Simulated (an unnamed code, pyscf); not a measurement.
`[BH2][F]` + `[CH4]` -> `[BH2][CH3]` + `[FH]`, a four-centre exchange on the singlet surface: B–F, C–H broken, B–C, F–H formed. PySCF, gas phase, ωB97X-D3(BJ)/def2-SVP geometries. Wave-function energies: unnamed code, frozen core, RHF or UHF references. In kcal/mol, from the separated reactants.

Cost: rough CPU time of the saddle's run relative to CCSD(T)/cc-pV(D+d)Z, from one job on a shared machine, with the HF step and its search for lower states.

```json
[
 {"level": "PBE/def2-TZVP", "barrier": "42.65", "reaction energy": "+35.87", "cost": "–"},
 {"level": "ωB97M-D3(BJ)/def2-TZVP", "barrier": "49.77", "reaction energy": "+36.15", "cost": "–"},
 {"level": "CCSD(T)/cc-pV(D+d)Z", "barrier": "50.97", "reaction energy": "+36.78", "cost": "1"},
 {"level": "CCSDT(Q)/cc-pV(D+d)Z", "barrier": "50.76", "reaction energy": "+36.77", "cost": "200"},
 {"level": "CCSD(T)/cc-pV(T+d)Z", "barrier": "52.10", "reaction energy": "+36.64", "cost": "13"},
 {"level": "CCSD(T)/cc-pV(Q+d)Z", "barrier": "51.88", "reaction energy": "+35.23", "cost": "–"}
]
```

In cc-pV(D+d)Z, going from CCSD(T) to CCSDT(Q) shifts the barrier by -0.21 and the reaction energy by -0.02 kcal/mol. With HF in the quadruple-zeta basis and the correlation energy extrapolated as X⁻³ from X = 3, 4, CCSD(T) gives 51.58 and +34.67; adding the double-zeta shift gives ΔE‡ = 51.36 and ΔE = +34.65 kcal/mol, without core correlation, relativity or geometry relaxation at these levels. The same reactants have a lower exit, to H₃C–BH–F + H₂ (barrier +34.72 kcal/mol at ωB97M-D3(BJ), against +49.77 kcal/mol here). One saddle was located; it need not be the lowest between these sides.
